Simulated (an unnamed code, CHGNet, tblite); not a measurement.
# How well does each level of theory give the cohesive energy of fluorite CaF₂?

Reference value: 5.43 ± 0.03 eV/atom (derived here from tabulated measurements, copied from a table, unchecked, brought to a static lattice with a Debye model, atoms in their spin–orbit ground levels; inputs from the CRC Handbook).

```tsv
level (code)	value (eV/atom)	cell (Å³/atom)
GFN1-xTB (tblite)	3.36	11.30
CHGNet 0.3.0 (CHGNet)	5.24	13.98
PBE (unnamed code)	…	13.95
r²SCAN (unnamed code)	5.53	13.41
PBE0 (unnamed code)	5.21	13.59
```

Task: Fill in the missing entries.

Result: 
- PBE (unnamed code), value (eV/atom): 5.33

Errors against the reference: GFN1-xTB -2.07 eV/atom, CHGNet 0.3.0 -0.19 eV/atom, PBE -0.10 eV/atom, r²SCAN +0.10 eV/atom, PBE0 -0.22 eV/atom.

Leaving aside GFN1-xTB, CHGNet 0.3.0, which can be fitted to such values or carry a doubt: Nearest, and too close to rank with a margin of 0.10 eV/atom (twice that across the reference) picked here for doubts on the reference and the settings: PBE (-0.10 eV/atom), r²SCAN (+0.10 eV/atom). PBE0 (-0.22 eV/atom) misses by most. Within 0.2 eV/atom: PBE, r²SCAN.

GFN1-xTB: the free atoms are run in the same model without spin. GFN1-xTB: the method was fitted mainly to molecules. GFN1-xTB: the run uses a supercell at the zone centre in place of a k mesh. CHGNet 0.3.0: free atoms can lie outside what these potentials were trained on. CHGNet 0.3.0: the energies of CHGNet 0.3.0 hold corrections fitted to measured formation enthalpies. Each level is taken at its own relaxed cell. Cutoffs and k meshes differ between the levels. The unnamed code's density-functional and Hartree–Fock values are scalar-relativistic unless marked +SOC, with PAW data made under PBE.

Machine-learned potentials (CHGNet 0.3.0) are trained on DFT data, which may include these solids.

Differences are worked out from the printed values.
